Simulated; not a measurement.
We consider antifluorite Na2Se, described by LC-ωPBE (PAW).

Settings: plane-wave cutoff 460 eV, 6×6×6 k mesh, Fermi–Dirac smearing 0.01 eV, scalar-relativistic PAW data made under PBE.

Response to compression and expansion:

| V (Å³/atom) | P (GPa) | direct gap at Γ (eV) |
|---|---|---|
| 24.342 | 1.62 | 7.827 |
| 24.982 | 0.78 | 7.724 |
| 25.623 | 0.04 | 7.626 |
| 26.009 | -0.36 | 7.570 |
| 26.904 | -1.18 | 7.445 |

A straight line through the gaps at Γ against ln V gives a volume deformation potential dE_g(Γ)/d ln V of -3.8 eV: the gap at Γ widens under compression.

Spin–orbit coupling is not included.
